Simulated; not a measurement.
CH2S2, SMILES S=CS, the interaction energy of a dimer with the counterpoise correction

Computed with the program's Python interface.

Notebook, run cell by cell (the value of a cell's last expression is shown):

In [1]:
```python
import dft
```

In [2]:
```python
BASIS = "def2-SVP"
XC = "HF"
```

In [3]:
```python
FIRST = [
    ("S", (-1.4126, 0.4319, 0.8102)),
    ("C", (-0.3799, -0.4357, -0.0885)),
    ("S", (1.2203, 0.1289, -0.4318)),
    ("H", (-0.5582, -1.4102, -0.5067)),
    ("H", (1.1303, 1.2851, 0.2169)),
]
SECOND = [
    ("S", (0.2846, 1.5749, -3.1893)),
    ("C", (-1.2784, 1.3742, -3.5683)),
    ("S", (-1.9432, -0.1941, -3.8777)),
    ("H", (-2.027, 2.144, -3.6253)),
    ("H", (-0.821, -0.8855, -3.7092)),
]
```

In [4]:
```python
def energy(atoms, ghosts=()):
    molecule = dft.Crystal.molecule()
    for symbol, xyz in atoms:
        molecule = molecule.atom(symbol, xyz)
    calc = molecule.calculation().basis(gaussian=BASIS).functional(XC)
    deck = calc.input()
    if ghosts:
        deck = deck.set(dft.key.basis.gaussian.ghost_atoms, [{"symbol": s, "position_ang": list(xyz)} for s, xyz in ghosts])
    return dft.Session.from_dict(deck).plan().execute().report["free_energy_ev"]
```

In [5]:
```python
# ghost atoms carry the functions of the partner
both = energy(FIRST + SECOND)
alone = energy(FIRST) + energy(SECOND)
ghosted = energy(FIRST, SECOND) + energy(SECOND, FIRST)
print(f"dimer {both:.6f} eV")
print(f"interaction, uncorrected   {(both - alone):8.3f} eV")
print(f"interaction, counterpoise  {(both - ghosted):8.3f} eV")
print(f"basis-set superposition    {(alone - ghosted):8.3f} eV")
```
```text
dimer -45376.444656 eV
interaction, uncorrected      0.183 eV
interaction, counterpoise     0.241 eV
basis-set superposition       0.058 eV
```

Uncorrected it is 0.183 eV, with the counterpoise correction 0.241 eV; the difference, 0.06 eV, is the superposition error. In this basis both values are repulsive.

Total energies depend on the basis set; only differences at equal settings carry meaning. The dimer is a generated trial pose of unrelaxed monomers, not a minimum, so the figure is no binding energy, and the basis set is small. Hartree-Fock leaves correlation out, so bond, atomisation and ionisation energies come out well too low. This level lacks the dispersion part of the attraction (electrostatics and induction are there), which can decide the sign where the interaction is weak. Finished in 6.1 s on 1 thread of Arm Neoverse V2, on a shared host, peak memory 0.32 GiB.
